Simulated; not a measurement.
InAgO₂ (R-3m, No. 166)

Computed with dielectric-dependent PBEsol hybrid (PAW).

Run with plane-wave cutoff 460 eV, 8×8×8 k mesh, Fermi–Dirac smearing 0.01 eV, no spin polarisation, scalar-relativistic PAW data made under PBE.

Cell: measured lattice: a = b = 3.2768 Å, c = 18.8779 Å, α = β = 90.00°, γ = 120.00°.

| Property | Value |
|---|---|
| band gap | 1.63 eV |
| smallest direct gap on the k points sampled | 2.51 eV |

Note: cell and atoms aren't relaxed at this level (largest force component 0.07 eV/Å, pressure -2.1 GPa).

Spin–orbit coupling is not included.

Computed values are for the static lattice.

Cost on a shared machine: very roughly 7 core-minutes.

The program is an electronic-structure code.
